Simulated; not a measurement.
Compare A (`O=CC1CO1`) with its isomer B (`O=CCC=O`).

Calculated with an electronic-structure code (gas phase, PBE0-D4/def2-TZVP geometries, no zero-point term in ΔE). CBS: MP2 limit from def2 TZ/QZ plus the TZ coupled-cluster correction, frozen cores. DFT in def2-TZVPP. B3LYP here is the variant with VWN-RPA as its local correlation; programs differ in this. One conformer a species, not always the lowest.

Q: Which isomer does CCSD(T)/CBS put lower? Give the gap. (Estimate.)

A: Computed: B, by 86.1 kJ/mol.

Q: Give E(B) − E(A) in kJ/mol with B3LYP-D4, CCSD/def2-TZVPP, CCSD(T)/def2-SVP, CCSD(T)/def2-TZVPP, LDA (SPW92), r2SCAN-D4, ωB97M-V. (Best estimate.)

A: The calculation gave: B3LYP-D4 -92.8, CCSD/def2-TZVPP -87.8, CCSD(T)/def2-SVP -99.7, CCSD(T)/def2-TZVPP -87.0, LDA (SPW92) -66.2, r2SCAN-D4 -81.0, ωB97M-V -84.2. None reverses the order clearly.

Q: Does the order hold for the free energy at 298.15 K (harmonic terms from PBE0-D4)? (Estimate.)

A: The calculation gave: Yes: G(B) − G(A) = -94.9 kJ/mol, for one conformer each. Modes under 60 cm⁻¹, often nearly free rotors, make the harmonic entropy too high.

Largest T1 diagnostic: 0.016.

At CCSD(T), def2-SVP lies −13.6 kJ/mol from the extrapolated value and def2-TZVPP −0.9 kJ/mol. From BLYP to BHLYP (50 % exact exchange), in def2-TZVPP and without D4, E(B) − E(A) moves by +5.8 kJ/mol.

Wall times of runs on species here (9 atoms): PBE0-D4/def2-TZVPP single point (2 runs), 1.8 to 5.5 s each; CCSD(T)/def2-SVP single point (2 runs), 3.1 to 8.5 s each; wB97M-V/def2-TZVPP single point (2 runs), 6.5 to 15 s each; PBE0-D4/def2-TZVP vibrational analysis (2 runs), 80 s to 5.7 min each. They ran on 2 to 4 threads (processor not recorded). The program was a development build.
